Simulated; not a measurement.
We consider spinel ZnGa2O4, described by revPBE (PAW).

Input file:

Input:
```yaml
crystal:
  lattice:
    - [0.0, 4.2246138726, 4.2246138726]
    - [4.2246138726, 0.0, 4.2246138726]
    - [4.2246138726, 4.2246138726, 0.0]
  atoms:
    - { symbol: Zn, position: [0.0, 0.0, 0.0] }
    - { symbol: Zn, position: [0.25, 0.25, 0.25] }
    - { symbol: Ga, position: [0.625, 0.125, 0.625] }
    - { symbol: Ga, position: [0.125, 0.625, 0.625] }
    - { symbol: Ga, position: [0.625, 0.625, 0.125] }
    - { symbol: Ga, position: [0.625, 0.625, 0.625] }
    - { symbol: O, position: [0.3867435959, 0.8397692123, 0.3867435959] }
    - { symbol: O, position: [0.4102307877, 0.8632564041, 0.8632564041] }
    - { symbol: O, position: [0.3867435959, 0.3867435959, 0.8397692123] }
    - { symbol: O, position: [0.8632564041, 0.4102307877, 0.8632564041] }
    - { symbol: O, position: [0.3867435959, 0.3867435959, 0.3867435959] }
    - { symbol: O, position: [0.8632564041, 0.8632564041, 0.8632564041] }
    - { symbol: O, position: [0.8397692123, 0.3867435959, 0.3867435959] }
    - { symbol: O, position: [0.8632564041, 0.8632564041, 0.4102307877] }
basis:
  ecutwfc: 520
  ecutrho_ratio: 4
  xc_grid: 2
kpoints:
  mp_grid: { grid: [8, 8, 8] }
hamiltonian:
  xc: revpbe
  dispersion: none
  pseudopotentials: { kind: paw }
scf:
  occupations: { method: fermi_dirac, width: 0.01 }
output:
  forces: true
  stress: true
  eigenvalues: true
relax:
  f_tol: 0.004
  escape_saddle: false
  max_steps: 80
```

The run printed, among other lines:

```
WARN output.stress: scf.convergence.dr2_threshold = 1.6e-8 eV (the default of a walk held to its f_tol) is looser than the 1.4e-9 eV advised for a printed …
Relaxation: its limit of steps is 80 (relax.max_steps)
Crystal: 14 atoms, lattice volume = 150.796 Å³
Basis set: ecut = 520 eV, 4015 PW (Γ), exchange–correlation on 90×90×90 points (8 copies of the dense FFT grid, shifted against one another)
Bands: 76, of which v1, the nominal top of the filled ones, is band 62 counted from 1 (61 counted from 0)
Symmetry: 48 space group operations
Space group: Fd-3m (ITA 227), of the structure as read, at distance tolerance 5.3e-5 Å
k-points: 29 of 512
Functional: x = revpbe(κ = 1.245, μ = 0.2195149727645171), c = pbe(β = 0.06672455060314922)
SCF iter   1: F=—  HF=-26347.899837 eV  |F-HF|=—  |Δ(HF+E_count)|=         —  Δρ=4.04e-3  dr2=1.53e-2
SCF iter   2: F=—  HF=-26347.898793 eV  |F-HF|=—  |Δ(HF+E_count)|=   1.04e-3  Δρ=1.57e-3  dr2=2.04e-3
  ...
SCF 1 converged in 7 iterations: F = -26347.899065 eV  dr2 = 1.79e-7
Crystal: 14 atoms, lattice volume = 150.796 Å³
Initial density: handed on by an earlier stage of this run
  ...
SCF iter   4: F=-26347.900381 eV  HF=-26347.900381 eV  |F-HF|=1.27e-8  |Δ(HF+E_count)|=   1.07e-7  Δρ=3.69e-6  dr2=1.20e-8
SCF 3 converged in 4 iterations: F = -26347.900381 eV  dr2 = 1.20e-8
relax step   3: F+E_penalty+E_count = -26347.90038100 eV  Δ(F+E_penalty+E_count) = -1.957e-4 eV  max|allowed force component| = 2.001e-5 eV/Å  Δτ_max = 0.0014 Å  (4 SCF iters, accepted)
SCF converged after 4 iterations
Free energy (F): -26347.900381 eV
Internal energy: -26347.900381 eV  (E = F + TS)
E sigma→0 (E₀):  -26347.900381 eV
Fermi energy:    9.002203 eV
--- Forces (eV/Å), atoms counted from 1 ---
  atom   1  Zn     0.00000000     0.00000000    -0.00000000
  atom   2  Zn     0.00000000    -0.00000000     0.00000000
  atom   3  Ga     0.00000000    -0.00000000    -0.00000000
  atom   4  Ga     0.00000000    -0.00000000    -0.00000000
  atom   5  Ga     0.00000000    -0.00000000    -0.00000000
  atom   6  Ga     0.00000000    -0.00000000    -0.00000000
  atom   7  O      0.00002001    -0.00002001     0.00002001
  atom   8  O      0.00002001    -0.00002001    -0.00002001
  atom   9  O      0.00002001     0.00002001    -0.00002001
  atom  10  O     -0.00002001     0.00002001    -0.00002001
  atom  11  O     -0.00002001    -0.00002001    -0.00002001
  atom  12  O      0.00002001     0.00002001     0.00002001
  atom  13  O     -0.00002001     0.00002001     0.00002001
  atom  14  O     -0.00002001    -0.00002001     0.00002001
--- Stress (GPa, compression-positive) ---
        3.365847       0.000000       0.000000
       -0.000000       3.365847      -0.000000
        0.000000      -0.000000       3.365847
  P = ⅓ Tr σ = 3.3658 GPa (33.658 kbar)
```

The cell is one volume of an energy–volume scan, off the minimum.

The PAW data were made under PBE.

Cost on a shared machine: around 100 core-seconds (rough).
